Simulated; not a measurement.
Diatomic F$_{2}$, closed-shell singlet (the spin of the measured ground state).

D_e counts from the fitted minimum to each atom's lowest state at the same level, without counterpoise. The singlet is restricted.

Frozen-core correlation.

Programs: an electronic-structure code (Gaussian orbitals). Each number belongs to the level named beside it.

**Question.** One of these levels gives 29.36 kcal/mol for the bond energy D_e. Which one is it?
A. CCSD/def2-QZVPP
B. B3LYP/def2-TZVPP
C. PBE/def2-TZVPP
D. BHLYP/def2-TZVPP

**Answer.** A, CCSD/def2-QZVPP. The others give 53.18 (PBE/def2-TZVPP), 37.18 (B3LYP/def2-TZVPP), 16.09 (BHLYP/def2-TZVPP)

Doubts at one or more of the structures used: a restricted determinant that unrestricted orbitals would lower (CCSD/def2-QZVPP).

The program is a code for electronic structure.
